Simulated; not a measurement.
Input (HSE06/def2-TZVPD):

Input:
```yaml
crystal:
  periodic: [false, false, false]
  atoms:
    - {symbol: C, position_ang: [0.09243262, 0.69871992, -0.00992094]}
    - {symbol: C, position_ang: [1.35201846, 1.05337977, -0.01885512]}
    - {symbol: Cl, position_ang: [-0.73221915, -0.76094037, 0.01283470]}
    - {symbol: H, position_ang: [2.15719226, 0.32186446, -0.01136807]}
    - {symbol: H, position_ang: [1.62382678, 2.10152370, -0.03416548]}
basis:
  gaussian:
    orbitals: def2-TZVPD
hamiltonian:
  xc: {name: HSE06}
magnetization: {spin_polarized: true, initial_magnetization: 1}
output: {forces: true}
```

Output:

```
Functional definition: HSE06
integrals: 0.05 GiB planned
758 factors; their error is unknown
integrals: 0.09 GiB planned
87 factors; integrals over basis functions are off by at most 1.4e-5 eV
mean field: 0.61 GiB planned
mean field evaluation 1: about -14611.9334 eV, gradient 4.1e1 eV
mean field evaluation 2: about -14597.7088 eV, gradient 6.3e1 eV
mean field evaluation 4: about -14620.3840 eV, gradient 3.8e0 eV
mean field evaluation 8: about -14620.4595 eV, gradient 1.5e-1 eV
mean field evaluation 16: about -14620.4883 eV, gradient 4.8e-4 eV
mean field -14620.48830739 eV, -537.2930351736 hartree, gradient 3.2e-5 eV, S^2 0.763830; 0 other end points of the search recorded, 0 dependent functions left out
the calculation of the forces begins
reference -14620.48835743 eV, -537.2930370126 hartree; 16, 15 occupied and 122, 123 virtual orbitals, 758 factors
Total energy: -14620.48835743 eV, -537.2930370126 hartree
Atom 0 at     0.092433     0.698720    -0.009921 Å, force    -0.135717    -0.255891     0.003961 eV/Å
Atom 1 at     1.352018     1.053380    -0.018855 Å, force    -0.034693    -0.047788     0.000770 eV/Å
Atom 2 at    -0.732219    -0.760940     0.012835 Å, force     0.173884     0.287646    -0.004521 eV/Å
Atom 3 at     2.157192     0.321864    -0.011368 Å, force     0.012365    -0.037765     0.000480 eV/Å
Atom 4 at     1.623827     2.101524    -0.034165 Å, force    -0.015839     0.053797    -0.000690 eV/Å
Dipole moment:     0.193331     0.025203    -0.000969 e Å
```

It need not be the lowest isomer of its formula.
